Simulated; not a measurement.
Reaction (formal exchange of groups at a C–O bond): `CCCC(C)O` + `CCC` → `CCCC(C)CCC` + H₂O

Program: an electronic-structure code. Geometries: PBE0-D4/def2-TZVP. ΔE: electronic, gas phase. CCSD(T)/CBS adds triple-zeta CCSD(T) − MP2 to the extrapolated MP2 energy (def2 sets, frozen cores). This one scheme is used for every species. DFT in def2-TZVPP. One conformer a species, not always the lowest.

`CCCC(C)O`:

```xyz
18

C     1.438   -1.956    0.727
C     0.507   -0.760    0.823
C    -0.023   -0.322   -0.533
C    -1.058    0.792   -0.483
C    -0.510    2.096    0.050
O    -1.559    1.073   -1.781
H     1.813   -2.252    1.709
H     0.928   -2.820    0.291
H     2.302   -1.732    0.095
H    -0.337   -1.002    1.480
H     1.034    0.073    1.298
H     0.804    0.001   -1.177
H    -0.479   -1.191   -1.028
H    -1.886    0.466    0.168
H    -1.277    2.870    0.001
H     0.343    2.421   -0.551
H    -0.190    1.996    1.088
H    -1.851    0.247   -2.176
```

`CCC`:

```xyz
11

C     1.052    0.707    0.209
C    -0.242   -0.005    0.565
C    -0.873   -0.704   -0.628
H     0.884    1.468   -0.559
H     1.793    0.004   -0.183
H     1.492    1.203    1.078
H    -0.051   -0.736    1.358
H    -0.952    0.716    0.984
H    -1.802   -1.210   -0.354
H    -0.196   -1.454   -1.047
H    -1.105    0.010   -1.424
```

`CCCC(C)CCC`:

Cartesian coordinates in Å:
```
C 2.424 0.269 2.061
C 1.613 -0.167 0.852
C 0.186 -0.540 1.223
C -0.694 -1.041 0.074
C -0.230 -2.396 -0.445
C -0.817 -0.045 -1.077
C -1.341 1.327 -0.689
C -1.555 2.232 -1.890
H 2.483 -0.531 2.804
H 3.445 0.542 1.785
H 1.968 1.136 2.548
H 2.109 -1.016 0.370
H 1.606 0.640 0.112
H 0.213 -1.317 1.997
H -0.292 0.327 1.693
H -1.701 -1.177 0.492
H -0.925 -2.786 -1.193
H -0.161 -3.129 0.363
H 0.753 -2.328 -0.919
H -1.485 -0.477 -1.833
H 0.155 0.064 -1.573
H -2.283 1.213 -0.140
H -0.644 1.809 0.005
H -2.280 1.798 -2.585
H -0.622 2.381 -2.441
H -1.926 3.215 -1.594
```

H₂O:

Z-matrix (Å, degrees):
```
O
H 1 0.960
H 1 0.960 2 105.1
```

```
     species  LDA (SPW92) energy (Eh)
  `CCCC(C)O`               -270.66650
       `CCC`               -118.02163
`CCCC(C)CCC`               -312.79636
         H₂O                -75.90194
```

Work out ΔE.

ΔE = (-312.79636) + (-75.90194) − (-270.66650) − (-118.02163) = -0.01017 Eh = -26.7 kJ/mol. CCSD(T)/CBS gives -36.4 kJ/mol.

Largest T1 diagnostic among the species: 0.009.

From BLYP to BHLYP (50 % exact exchange), in def2-TZVPP and without D4, ΔE moves by −8.9 kJ/mol. In def2-TZVPP, CCSD(T) changes the Hartree–Fock value by −28.1 kJ/mol (the triples alone add −2.9 kJ/mol) and MP2 changes it by −36.1 kJ/mol. Leaving LDA and LC-ωPBE aside and taking each functional with its dispersion term where it has one, the values, not all of them listed here, spread over 11.1 kJ/mol, from revPBE-D4 to B2PLYP. LDA lies −11.7 kJ/mol from PBE without D4.

Wall times of runs on species here (3 to 26 atoms): revPBE-D4/def2-TZVPP single point (4 runs), 0.2 to 2.9 s each on 2 to 6 threads, plus one NVIDIA H100 GPU for 2 of the runs; PBE-D4/def2-TZVPP single point (4 runs), 0.25 to 2.9 s each on 2 to 6 threads, plus one NVIDIA H100 GPU for 2 of the runs; PBE0-D4/def2-TZVPP single point (4 runs), 0.2 to 4.1 s each on 2 to 6 threads, plus one NVIDIA H100 GPU for 2 of the runs; PBE0-D4/def2-TZVP relaxation (4 runs), 0.8 to 12 s each on 2 to 6 threads, plus one NVIDIA H100 GPU for 2 of the runs; CCSD(T)/def2-TZVPP single point (4 runs), 0.3 to 55 s each on 2 to 6 threads, plus one NVIDIA H100 GPU for 2 of the runs; PBE0-D4/def2-TZVP vibrational analysis (2 runs), 0.8 s to 1.7 min each on 2 threads. The processor was AMD EPYC 7R13 (where recorded). Some hosts and some GPUs were shared with other jobs. The program was a development build.
